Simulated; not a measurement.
A nudged elastic band was laid between two geometries of BClH2 + H (5 atoms, charge 0, multiplicity 2).

The calculation used an electronic-structure code, UKS PBE-D4/def2-SVP.

```
movable images  : 5
climbing image  : yes
spring          : 5.0 eV/Å²
optimiser       : quadratic models (default)
start path      : through a guess of the saddle point
force threshold : 0.03 eV/Å
iteration limit : 60
end points      : relaxed
```

Image 0:

```xyz
5
Properties=species:S:1:pos:R:3
B 0.000 0.000 -0.202
Cl 0.000 0.000 1.544
H 1.069 0.000 -0.772
H -1.069 0.000 -0.772
H 0.000 0.000 4.901
```

Image 6:

```xyz
5
Properties=species:S:1:pos:R:3
B 0.000 0.000 -0.439
Cl 0.000 0.000 2.874
H 1.097 0.000 -0.956
H -1.097 0.000 -0.956
H 0.000 0.000 4.177
```

(1) Which bonds break or form, and what moves?

(2) Give the energies along the band, and the barrier.

(3) What is the geometry of the highest image?

Results:

(1) Bonds broken: B1–Cl2. Bonds formed: Cl2–H5. BClH2 + H becomes BH2 + ClH.

(2) The run converged. The highest image is number 4 of 0 to 6, 126.7 kJ/mol above the first end and 12.3 kJ/mol above the last; the last end lies 114.4 kJ/mol above the first. A vibrational analysis at the climbing image gives 2 clearly imaginary modes (811i, 308i cm⁻¹): a point of higher order. A lower path may pass nearby, or the ends, which weren't checked, may share the extra mode.

```tsv
image	path coordinate (Å)	energy (kJ/mol)	B1–Cl2 (Å)	Cl2–H5 (Å)
0	0.00	0.0	1.75	3.36
1	0.41	0.9	1.75	2.90
2	0.82	6.9	1.75	2.44
3	1.23	43.1	1.85	1.91
4	1.64	126.7	2.32	1.41
5	2.16	117.1	2.85	1.31
6	2.67	114.4	3.31	1.30
```

(3) 
```xyz
5
Properties=species:S:1:pos:R:3
B 0.000 0.000 -0.068
Cl 0.000 0.000 2.257
H 1.098 0.000 -0.579
H -1.098 0.000 -0.579
H 0.000 0.000 3.669
```

Time of the run: 72 s on 1 thread of Arm Neoverse V1, with other jobs on the host, peak memory 0.11 GiB.
